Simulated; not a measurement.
Job for the program: R-CCSD(T)/aug-cc-pVTZ on CH4 (SMILES C).

Input:
```yaml
crystal:
  periodic: [false, false, false]
  atoms:
    - {symbol: C, position_ang: [-0.07214757, 0.03071070, -0.15670475]}
    - {symbol: H, position_ang: [0.04576111, 0.26599455, -1.21319241]}
    - {symbol: H, position_ang: [-0.64911593, -0.88962410, -0.06233894]}
    - {symbol: H, position_ang: [0.91145090, -0.10370336, 0.29224828]}
    - {symbol: H, position_ang: [-0.59418863, 0.84834177, 0.33872734]}
basis:
  gaussian:
    orbitals: aug-cc-pVTZ
magnetization: {spin_polarized: false}
correlation: {method: ccsd_t, electrons: outside_noble_gas}
scf: {lower_state_search: off}
```

Give the final energy of this run.

-40.4409 hartree (reference determinant -40.2135, T1 diagnostic 0.008).

How many basis functions does it have, and what does it roughly cost on one machine?

138 functions; about 13 core-seconds (a rough figure).
